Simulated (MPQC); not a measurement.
# One shape, several levels: BF2H (SMILES FBF)

Wanted: a comparison of 4 runs (HF/def2-SVP, HF/6-31+G*, BP86/pcseg-1, PBE0/def2-SVP) of BF2H. 

The calculation is run with MPQC 2.3.1.

### 1 The molecule

BF2H: 4 atoms, total charge 0, spin state singlet. SMILES: `FBF`. The shape is that of a PBE0-D4/def2-TZVP optimisation.

Bond lengths: F1–B2 1.313 Å, B2–F3 1.313 Å, B2–H4 1.191 Å. Angles: F1–B2–F3 118.1°, F1–B2–H4 121.0°, F3–B2–H4 121.0°.

### 2 Energy and forces at HF/def2-SVP (run 1)

run.in reads:

```
% emacs should use -*- KeyVal -*- mode
molecule<Molecule>: (
    symmetry = c1
    unit = angstrom
    { atoms geometry } = {
        F  [ 1.154300 0.456900 -0.361900 ]
        B  [ -0.001900 -0.031000 0.025200 ]
        F  [ -1.095400 0.528700 -0.438900 ]
        H  [ -0.057000 -0.954600 0.775600 ]
    }
)
basis<GaussianBasisSet>: (
    name = "def2-SVP"
    molecule = $:molecule
    basisdir = "."
    puream = yes
)
mpqc: (
    checkpoint = no
    savestate = no
    restart = no
    do_energy = yes
    do_gradient = yes
    optimize = no
    mole<CLHF>: (
        molecule = $:molecule
        basis = $:basis
        total_charge = 0
        memory = 1000000000
        print_evals = yes
        print_npa = yes
        maxiter = 120
        value_accuracy = 1e-08
        guess_wavefunction<CLHF>: (
            molecule = $:molecule
            total_charge = 0
            memory = 1000000000
            value_accuracy = 1e-3
            basis<GaussianBasisSet>: (
                name = "3-21G"
                molecule = $:molecule
            )
        )
    )
)
```

The basis set def2-SVP is read from a file made from the Basis Set Exchange's data (not shown).

Launch:

```bash
mpqc run.in > run.out
```

The log of the run:

```text
MPQC: Massively Parallel Quantum Chemistry
                                   Version 2.3.1

  Using IntegralV3 by default for molecular integrals evaluation

      CLSCF::init: total charge = 0

      docc = [ 12 ]
      nbasis = 29

  CLSCF::init: total charge = 0

  docc = [ 12 ]
  nbasis = 47

  Molecular formula HBF2

  MPQC options:
    matrixkit     = <ReplSCMatrixKit>
    restart       = no
    checkpoint    = no
    savestate     = no
    do_energy     = yes
    do_gradient   = yes
    optimize      = no
    write_pdb     = no
    print_mole    = yes
    print_timings = yes

  SCF::compute: energy accuracy = 1.0000000e-08

  nuclear repulsion energy =   61.8885592423

[... 18 lines left out ...]
      iter     2 energy = -222.6996288006 delta = 1.16279e-01
[... 2 lines left out ...]
      iter     5 energy = -223.0596944590 delta = 2.72736e-03
[... 17 lines left out ...]
  iter     2 energy = -224.0813948532 delta = 1.24141e-02
[... 2 lines left out ...]
  iter     5 energy = -224.0836789759 delta = 1.94104e-04
[... 2 lines left out ...]
  iter     8 energy = -224.0836803920 delta = 2.83569e-06
[... 2 lines left out ...]
  iter    11 energy = -224.0836803923 delta = 1.83461e-08
[... 22 lines left out ...]
  Gradient of the MolecularEnergy:
[... 82 lines left out ...]
  input:                      0.01 0.01
```

Wall time 0.88 s (1 thread of Arm Neoverse V2, shared host).

### 3 Energy and gradient at HF/6-31+G(d) (spherical functions) (run 2)

input.in reads:

```
molecule<Molecule>: (
   symmetry = c1
   unit = bohr
   { atoms geometry } = {
      F  [ 2.18131087     0.86341587    -0.68389188 ]
      B  [ -0.00359048    -0.05858151     0.04762110 ]
      F  [ -2.07000600     0.99909820    -0.82940080 ]
      H  [ -0.10771439    -1.80393256     1.46567158 ]
   }
)
basis<GaussianBasisSet>: (
   name = "6-31+G*"
   molecule = $:molecule
   basisdir = "."
   puream = yes
)
mpqc: (
   checkpoint = no
   savestate = no
   restart = no
   do_energy = yes
   do_gradient = yes
   optimize = no
   mole<CLHF>: (
      molecule = $:molecule
      basis = $:basis
      total_charge = 0
      memory = 1000000000
      print_evals = yes
      print_npa = yes
      maxiter = 120
      value_accuracy = 1e-08
      guess_wavefunction<CLHF>: (
         molecule = $:molecule
         total_charge = 0
         memory = 1000000000
         value_accuracy = 1e-3
         basis<GaussianBasisSet>: (
            name = "STO-3G"
            molecule = $:molecule
         )
      )
   )
)
```

The basis set 6-31+G* is read from a file made from the Basis Set Exchange's data (not shown).

Launch:

```bash
mpqc -o input.out input.in
```

The log of the run:

```text
MPQC: Massively Parallel Quantum Chemistry
                                   Version 2.3.1

  Using IntegralV3 by default for molecular integrals evaluation

      CLSCF::init: total charge = 0

      docc = [ 12 ]
      nbasis = 16

  CLSCF::init: total charge = 0

  docc = [ 12 ]
  nbasis = 56

  Molecular formula HBF2

  MPQC options:
    matrixkit     = <ReplSCMatrixKit>
    restart       = no
    checkpoint    = no
    savestate     = no
    do_energy     = yes
    do_gradient   = yes
    optimize      = no
    write_pdb     = no
    print_mole    = yes
    print_timings = yes

  SCF::compute: energy accuracy = 1.0000000e-08

  nuclear repulsion energy =   61.8885546930

[... 18 lines left out ...]
      iter     2 energy = -221.0983183188 delta = 1.19322e-01
[... 3 lines left out ...]
      iter     6 energy = -221.1345937912 delta = 1.04852e-03
[... 18 lines left out ...]
  iter     3 energy = -224.2608738290 delta = 8.22945e-03
[... 3 lines left out ...]
  iter     7 energy = -224.2684984146 delta = 4.04109e-05
[... 3 lines left out ...]
  iter    11 energy = -224.2684984339 delta = 5.19714e-08
[... 23 lines left out ...]
  Gradient of the MolecularEnergy:
[... 82 lines left out ...]
  input:                      0.01 0.01
```

It took 2.7 s on 1 thread of Arm Neoverse V2, shared host.

Run 3 isn't shown in full; the table further down has it.

### 4 Energy and forces at PBE0/def2-SVP (run 4)

input.in reads:

```
% BF2H
molecule<Molecule>: (
   symmetry = c1
   unit = angstrom
   { atoms geometry } = {
      F  [ 1.154300     0.456900    -0.361900 ]
      B  [ -0.001900    -0.031000     0.025200 ]
      F  [ -1.095400     0.528700    -0.438900 ]
      H  [ -0.057000    -0.954600     0.775600 ]
   }
)
basis<GaussianBasisSet>: (
   name = "def2-SVP"
   molecule = $:molecule
   basisdir = "."
   puream = yes
)
mpqc: (
   checkpoint = no
   savestate = no
   restart = no
   do_energy = yes
   do_gradient = yes
   optimize = no
   mole<CLKS>: (
      molecule = $:molecule
      basis = $:basis
      total_charge = 0
      memory = 1000000000
      print_evals = yes
      print_npa = yes
      maxiter = 120
      value_accuracy = 1e-08
      functional<SumDenFunctional>: (
         a0 = 0.25
         coefs = [ 0.75 1 ]
         funcs: [ <PBEXFunctional>: () <PBECFunctional>: () ]
      )
      integrator<RadialAngularIntegrator>: ( grid = xfine )
      guess_wavefunction<CLHF>: (
         molecule = $:molecule
         total_charge = 0
         memory = 1000000000
         value_accuracy = 1e-3
         basis<GaussianBasisSet>: (
            name = "STO-3G"
            molecule = $:molecule
         )
      )
   )
)
```

The basis set def2-SVP is read from a file made from the Basis Set Exchange's data (not shown).

Launch:

```bash
mpqc -o input.out input.in
```

The log of the run:

```text
MPQC: Massively Parallel Quantum Chemistry
                                   Version 2.3.1

  Using IntegralV3 by default for molecular integrals evaluation

      CLSCF::init: total charge = 0

      docc = [ 12 ]
      nbasis = 16

  CLSCF::init: total charge = 0

  docc = [ 12 ]
  nbasis = 47

  Molecular formula HBF2

  MPQC options:
    matrixkit     = <ReplSCMatrixKit>
    restart       = no
    checkpoint    = no
    savestate     = no
    do_energy     = yes
    do_gradient   = yes
    optimize      = no
    write_pdb     = no
    print_mole    = yes
    print_timings = yes

  SCF::compute: energy accuracy = 1.0000000e-08

  nuclear repulsion energy =   61.8885592423

[... 19 lines left out ...]
      iter     3 energy = -221.1327351008 delta = 3.77484e-02
[... 19 lines left out ...]
  Integrated electron density error = -0.001854347477
[... 4 lines left out ...]
  iter     3 energy = -224.7871179931 delta = 2.80768e-02
[... 4 lines left out ...]
  Integrated electron density error = 0.000001623490
[... 1 line left out ...]
  Integrated electron density error = -0.000002081756
[... 1 line left out ...]
  Integrated electron density error = -0.000002081727
  iter     8 energy = -224.8463502359 delta = 4.94901e-06
  Integrated electron density error = -0.000002081676
[... 1 line left out ...]
  Integrated electron density error = -0.000002081673
[... 1 line left out ...]
  Integrated electron density error = -0.000002081669
[... 16 lines left out ...]
  Integrated electron density error = -0.000002084367
[... 7 lines left out ...]
  Gradient of the MolecularEnergy:
[... 94 lines left out ...]
  input:                      0.01 0.01
```

It took 9 s on 1 thread of Arm Neoverse V2, shared host.

### 5 The series

```csv
run,level,starting guess,integration grid,energy (Eh),HOMO energy (eV),LUMO energy (eV),HOMO–LUMO gap (eV),wall time
1,HF/def2-SVP,3-21G,–,-224.083680,-15.20,3.66,18.86,0.88 s
2,HF/6-31+G* (spherical functions),STO-3G,–,-224.268498,-15.30,1.67,16.97,2.7 s
3,BP86/pcseg-1,STO-3G,xfine,-225.195641,-9.21,-1.26,7.95,10 s
4,PBE0/def2-SVP,STO-3G,xfine,-224.846350,-10.72,-0.06,10.66,9 s
```

### 6 What came out

```
                       quantity          value
            run 4: total energy  -224.84635 Eh
             run 4: HOMO energy      -10.72 eV
             run 4: LUMO energy       -0.06 eV
           run 4: HOMO–LUMO gap       10.66 eV
run 4: largest force on an atom     0.276 eV/Å
```

The HOMO–LUMO gap runs from 7.95 eV (BP86/pcseg-1) to 18.86 eV (HF/def2-SVP). Basis or surroundings differ between these two runs. Totals of different functionals can't be ranked against each other. All runs together took 23 s, the longest 10 s.
